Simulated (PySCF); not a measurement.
Level of theory: TPSSh-D3(BJ)/def2-TZVP // TPSS-D3(BJ)/def2-SVP in PySCF. Isolated molecules, 0 K electronic values unless said otherwise. 

Reference species (SMILES): `S(C)C` (neutral, multiplicity 1).

```
Quantity         Result
-------------  --------
HOMO–LUMO gap   6.13 eV
HOMO           -5.64 eV
```

Changed species: `c1ccncc1` (free ligand pyridine; the reference has free ligand S(CH3)2).

Give the shifts of the HOMO–LUMO gap and HOMO.

the HOMO–LUMO gap falls by 0.83 eV, to 5.30 eV; the HOMO falls by 0.97 eV, to -6.61 eV.
